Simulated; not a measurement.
in.yaml

```yaml
crystal:
  periodic: [false, false, false]
  atoms:
    - {symbol: Zr, position_ang: [0.000000, 0.000000, 0.000000]}
    - {symbol: H, position_ang: [0.000000, 0.000000, -2.208994]}
    - {symbol: H, position_ang: [0.000000, 0.000000, 2.208994]}
basis:
  gaussian: {orbitals: def2-SVP, occupation: {up: {"Ag": 4, "B1u": 2, "B2g": 1, "B2u": 1, "B3u": 1}, down: {"Ag": 2, "B1u": 1, "B2u": 1, "B3u": 1}}}
magnetization: {spin_polarized: false, initial_magnetization: 4}
correlation: {method: fci, electrons: outside_noble_gas}
```

```sh
$ dft run in.yaml --threads 1 --pin off --events-out ev --progress --plain --max-ram 2393MiB
```

Log:

```
739 factors; integrals over basis functions are off by at most 1.8e-7 eV
mean field evaluation 1: about -1290.6166 eV, gradient 6.9e0 eV
mean field evaluation 2: about -1291.3587 eV, gradient 5.7e-1 eV
mean field evaluation 4: about -1291.3723 eV, gradient 3.7e-2 eV
mean field evaluation 8: about -1291.3723 eV, gradient 2.8e-6 eV
mean field -1291.37231467 eV, -47.4570572404 hartree, gradient 2.8e-6 eV, S^2 6.000000; 0 other end points of the search recorded, 0 dependent functions left out
mean field evaluation 16: about -1291.3149 eV, gradient 8.2e-4 eV
mean field evaluation 32: about -1292.1845 eV, gradient 3.4e-4 eV
mean field evaluation 64: about -1292.0496 eV, gradient 2.2e0 eV
mean field evaluation 96: about -1291.7727 eV, gradient 8.4e-1 eV
mean field evaluation 128: about -1291.9347 eV, gradient 2.7e-1 eV
mean field evaluation 160: about -1292.0804 eV, gradient 4.2e-1 eV
mean field evaluation 192: about -1291.9588 eV, gradient 1.5e0 eV
4 core orbitals not correlated: weight in the atoms' cores, before any rotation towards them, 0.999 or more for the frozen orbitals, at most 0.000 for the correlated occupied ones
reference -1291.37231467 eV, -47.4570572404 hartree; 5, 1 occupied and 32, 36 virtual orbitals, 739 factors
state -1294.02912543 eV, -47.5546932351 hartree
Total energy: -1294.02912543 eV, -47.5546932351 hartree
```

Natural occupations: 1.8739 1.0315 0.9749 0.6966 0.6776 0.2924 0.2852 0.0588 0.0255 0.0214 0.0153 0.0062 0.0056 0.0056 0.0041 0.0039 0.0033 0.0025 0.0022 0.0018 0.0018 0.0015 0.0014 0.0013.

Ran on 1 thread of Arm Neoverse V1, shared host: 59 s wall, 0.41 GiB peak host memory.
